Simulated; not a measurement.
**Nudged elastic band run: AlH5S**

The input (input.yaml):

```yaml
crystal:
  periodic: [false, false, false]
  atoms:
    - { symbol: Al, position_ang: [-0.626902, -0.76564, -0.530089] }
    - { symbol: S, position_ang: [0.630156, 0.702672, 1.179737] }
    - { symbol: H, position_ang: [0.048448, -2.144327, -0.053262] }
    - { symbol: H, position_ang: [-2.092204, -0.384552, 0.010102] }
    - { symbol: H, position_ang: [-0.098906, -0.074151, -1.882746] }
    - { symbol: H, position_ang: [0.339634, 1.921435, 0.639192] }
    - { symbol: H, position_ang: [1.861073, 0.676564, 0.591365] }
basis:
  gaussian: { orbitals: def2-SVPD }
hamiltonian:
  xc: pbe
neb:
  order_check: false
  images: 5
  f_tol: 0.05
  max_iterations: 60
  initial_path: idpp
  final_atoms:
    - { symbol: Al, position_ang: [-0.63208007, -0.70879074, -0.59797709] }
    - { symbol: S, position_ang: [0.57456291, 1.33221105, 0.4255722] }
    - { symbol: H, position_ang: [0.07390034, -1.8649137, 0.26853912] }
    - { symbol: H, position_ang: [-2.10703483, -0.22389057, -0.18044151] }
    - { symbol: H, position_ang: [-0.11610466, -0.44445368, -2.09747581] }
    - { symbol: H, position_ang: [0.42167356, 1.00311335, 1.74095458] }
    - { symbol: H, position_ang: [1.84638175, 0.83872529, 0.3951275] }
```

Run as:

```bash
$ dft run input.yaml --threads 1 --pin off --max-ram 2048MiB --backend cpu --events-out ev --progress --plain --runs-dir out
```

Output, in part (warnings, iteration lines, the closing report on the highest movable image, with atoms numbered from 0):

```
NEB end point (image 0): max|allowed force component| = 1.648e-3 eV/Å (the criterion of neb.relax_end_points is 1.000e-2)
NEB end point (image 6): max|allowed force component| = 4.004e-3 eV/Å (the criterion of neb.relax_end_points is 1.000e-2)
NEB iter   1: max|band force component| = 8.687e-1 eV/Å  barrier→ = 0.6210 eV  barrier← = 0.6209 eV  Δτ_max = 0.1981 Å  (162 SCF iters)
NEB iter   2: max|band force component| = 5.489e-1 eV/Å  barrier→ = 0.4698 eV  barrier← = 0.4698 eV  Δτ_max = 0.1949 Å  (152 SCF iters)
NEB iter   3: max|band force component| = 2.474e-1 eV/Å  barrier→ = 0.4032 eV  barrier← = 0.4031 eV  CI = image 3  Δτ_max = 0.1264 Å  (132 SCF iters)
NEB iter   4: max|band force component| = 1.330e-1 eV/Å  barrier→ = 0.3873 eV  barrier← = 0.3873 eV  CI = image 3  Δτ_max = 0.0746 Å  (128 SCF iters)
NEB iter   5: max|band force component| = 8.041e-2 eV/Å  barrier→ = 0.3852 eV  barrier← = 0.3852 eV  CI = image 3  Δτ_max = 0.0259 Å  (131 SCF iters)
NEB iter   6: max|band force component| = 2.881e-2 eV/Å  barrier→ = 0.3851 eV  barrier← = 0.3851 eV  CI = image 3  Δτ_max = 0.0000 Å  (257 SCF iters)
Total energy: -17498.72631498 eV, -643.0663310129 hartree
Atom 0 at    -0.719452    -1.003337    -0.587039 Å, force     0.008884     0.007845     0.004995 eV/Å
Atom 1 at     0.790364     0.921468     0.526219 Å, force     0.004647     0.007832     0.004760 eV/Å
Atom 2 at    -0.100833    -2.269130     0.173637 Å, force    -0.002800    -0.000472    -0.001629 eV/Å
Atom 3 at    -1.939146    -0.196719     0.080899 Å, force    -0.003178    -0.001508    -0.000745 eV/Å
Atom 4 at    -0.353568    -0.746724    -2.124435 Å, force    -0.001781    -0.001864    -0.000007 eV/Å
Atom 5 at     0.284627     1.948739     1.254799 Å, force     0.002645    -0.010324    -0.006604 eV/Å
Atom 6 at     2.099307     1.277704     0.630219 Å, force    -0.008418    -0.001507    -0.000770 eV/Å
Dipole moment:     0.337183     0.471252     0.276706 e Å
```

The run converged. A vibrational analysis at the climbing image gives one clearly imaginary mode, 409i cm⁻¹: a first-order saddle point.

Final band (atoms are numbered from 1 in the order of the input):

| image | path coordinate (Å) | energy (eV) | height of S2 over the plane of its neighbours (Å) |
| --- | --- | --- | --- |
| 0 | 0.00 | 0.00 | -0.82 |
| 1 | 0.56 | 0.02 | -0.78 |
| 2 | 1.12 | 0.14 | -0.57 |
| 3 | 1.68 | 0.39 | 0.00 |
| 4 | 2.24 | 0.13 | 0.57 |
| 5 | 2.81 | 0.02 | 0.78 |
| 6 | 3.37 | 0.00 | 0.82 |

The run took 76 s on 1 thread of Arm Neoverse V1 (shared host), peak memory 0.15 GiB.
